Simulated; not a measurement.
Smallest direct gap on the k points sampled of zinc-blende BAs at several levels of theory

No measured gap is used here; the rows at 13.63 Å³/atom are at the measured cell.

```csv
level (code),value (eV),cell (Å³/atom)
LDA+SOC,[?],13.63
PBE+SOC,[?],13.63
revPBE,3.24,14.11
PBE-D3(BJ),3.29,13.52
PBEsol-D3(BJ),3.28,13.23
rVV10,3.29,14.13
r²SCAN+SOC,3.24,13.63
r²SCAN-D4,3.45,13.54
r²SCAN+rVV10,3.44,13.61
r²SCANh,[?],13.60
Hartree–Fock,9.97,13.63
G0W0@HSE06,[?],13.63
```

### Question
Complete the blanks.

### Answer

- LDA+SOC, value (eV): 3.04
- PBE+SOC, value (eV): 3.08
- r²SCANh, value (eV): 3.98
- G0W0@HSE06, value (eV): 4.49

At these levels the smallest gap is indirect and lower: LDA+SOC 1.06, PBE+SOC 1.12, revPBE 1.24, PBE-D3(BJ) 1.18, PBEsol-D3(BJ) 1.06, rVV10 1.28, r²SCAN+SOC 1.30, r²SCAN-D4 1.37, r²SCAN+rVV10 1.34, r²SCANh 1.84, Hartree–Fock 7.25, G0W0@HSE06 2.21 eV. Computed values are for a static lattice. Spin–orbit coupling is included only where a level's name says +SOC; with heavier elements it mostly lowers gaps and can invert bands.  G0W0@HSE06: GW on a hybrid start was not checked against another program. Values are at the level's own equilibrium cell; LDA+SOC at the measured cell; PBE+SOC at the measured cell; r²SCAN+SOC at the measured cell; Hartree–Fock at the measured cell; G0W0@HSE06 at the measured cell. Cutoffs and k meshes differ between the levels. The program's density-functional and Hartree–Fock values are scalar-relativistic unless marked +SOC, with PAW data made under PBE.
